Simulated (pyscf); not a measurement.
Multi-bond step: H₃C–CH₂–SH → H₂C=CH–SH + H₂

Gas phase, singlet surface, charge 0. Bonds broken: C1–H4, C2–H8, S3–H9. Bonds formed: S3–H8, H4–H9. Structures and frequencies: ωB97X-D3(BJ)/def2-SVP in PySCF.

Transition state (Å):

```xyz
9

C      0.9973     0.1530     0.3098
C     -0.3580     0.2367    -0.0210
S     -0.8463     1.5313    -1.1477
H      0.9686     2.0265     0.6857
H      1.3346    -0.3896     1.1997
H      1.7468     0.4171    -0.4414
H     -1.0920    -0.0716     0.7343
H     -0.5922    -0.2574    -1.0563
H      0.4603     2.4734     0.1997
```

One imaginary mode, 1042i cm⁻¹; descent along it reached the two sides named.

```csv
bond,change,reactant side (Å),saddle,product side
C1–H4,breaks,1.102,1.911,4.2
C2–H8,breaks,1.101,1.171,2.342
S3–H9,breaks,1.348,2.100,3.1
S3–H8,forms,2.350,1.809,1.348
H4–H9,forms,2.7,0.833,0.762
```

Electronic energies relative to the reactant's lowest minimum found (kcal/mol):

| level | barrier | reaction energy | reverse barrier |
|---|---|---|---|
| ωB97X-D3(BJ)/def2-TZVP | 102.1 | +39.7 | 62.4 |
| PBE/def2-TZVP | 83.9 | +35.7 | 48.1 |
| r²SCAN/def2-TZVP | 89.4 | +36.9 | 52.4 |
| B3LYP-D3(BJ)/def2-TZVP | 91.2 | +35.4 | 55.8 |
| PBE0-D3(BJ)/def2-TZVP | 94.2 | +40.5 | 53.7 |
| M06-2X/def2-TZVP | 97.4 | +37.2 | 60.2 |
| ωB97M-D3(BJ)/def2-TZVP | 98.1 | +38.1 | 60.0 |
| HF/def2-TZVP | 120.3 | +37.9 | 82.4 |

With ωB97M-D3(BJ)/def2-TZVP energies and thermal terms (ideal gas, 1 atm, RRHO with modes under 100 cm⁻¹ raised to 100, one conformer, R ln 2 for chiral ones without a mode under 150 cm⁻¹), in kcal/mol:

| T (K) | ΔH‡ | ΔG‡ | ΔH | ΔG |
|---|---|---|---|---|
| 298 | 90.8 | 91.2 | +31.2 | +23.2 |
| 600 | 91.3 | 91.5 | +32.4 | +14.5 |
| 900 | 91.7 | 91.6 | +32.8 | +5.5 |
| 1200 | 91.9 | 91.5 | +32.6 | -3.5 |

The same reactants have a lower exit, to H₂S + H₂C=CH₂ (barrier +74.7 kcal/mol at ωB97M-D3(BJ)/def2-TZVP, against +98.1 kcal/mol here). This is the saddle that the search found; another between the same sides may lie lower. One closed-shell reference is unstable to symmetry breaking; treat the single-reference values with care.
